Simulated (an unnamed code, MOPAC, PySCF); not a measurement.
Noncovalent pair: H2O (SMILES O) (first 3 atoms) with CH4O (SMILES CO); geometry from B3LYP-D3(BJ)/def2-TZVP, rigid monomers moved along the line of their centres of mass till O1···H9 is 3.44 Å.
(charge 0, multiplicity 1):
```xyz
9

O      0.14488    -0.00836    -0.15267
H     -0.32317    -0.70631    -0.62398
H     -0.14575     0.81884    -0.55223
C      0.63315    -0.32408     4.97399
O     -0.53310    -0.13593     4.19574
H      1.13516    -1.27351     4.74994
H      0.32940    -0.33973     6.02112
H      1.35862     0.48810     4.84103
H     -0.27982    -0.12146     3.26021
```

Interaction energies are E(AB) − E(A) − E(B) at the monomers' geometry in the complex; basis-set methods are counterpoise corrected. Rows marked so take none.

Correlated levels freeze the cores. CBS: X⁻³ extrapolation of the correlation energy, Hartree–Fock from the larger set. Rows in 6-311+G**, 6-31G* carry no dispersion term and start afresh at each structure (6-31G* with six Cartesian d functions). MP2/6-31G* freezes PySCF's default core. The state reached by PM3, PM6, PM7 isn't checked; PM7 holds dispersion and hydrogen-bond terms.

The values were computed with the unnamed code (Gaussian basis) for Hartree–Fock, density functionals and correlated methods; MOPAC for PM3, PM6, PM7 (differences of heats of formation); PySCF for 6-311+G** rows, 6-31G* rows, the dispersion terms. Values without a source in brackets are computed.

Other levels give for the interaction energy: PBE/def2-TZVPPD -1.34; B3LYP/def2-TZVPPD -1.21; B3LYP-D3(BJ)/def2-TZVPPD -1.37; wB97M-V/def2-TZVPPD -1.41; MP2/CBS(aug-cc-pVDZ, aug-cc-pVTZ) + ΔCCSD(T)/aug-cc-pVDZ -1.39 kcal/mol.

Common cheap choices:

```
level                              interaction energy (kcal/mol)  less -1.39 (MP2/CBS(aug-cc-pVDZ, aug-cc-pVTZ) + ΔCCSD(T)/aug-cc-pVDZ)
---------------------------------  -----------------------------  ---------------------------------------------------------------------
PM3                                                        -0.69                                                                   0.70
PM6                                                        -0.96                                                                   0.44
PM7                                                        -1.98                                                                  -0.59
BP86/6-31G* (no counterpoise)                              -1.68                                                                  -0.29
B3LYP/6-31G*                                               -1.44                                                                  -0.05
B3LYP/6-311+G** (no counterpoise)                          -1.54                                                                  -0.15
M06-2X/6-31G* (no counterpoise)                            -1.87                                                                  -0.47
MP2/6-31G* (no counterpoise)                               -1.90                                                                  -0.51
```

The unnamed code is a program for electronic structure.
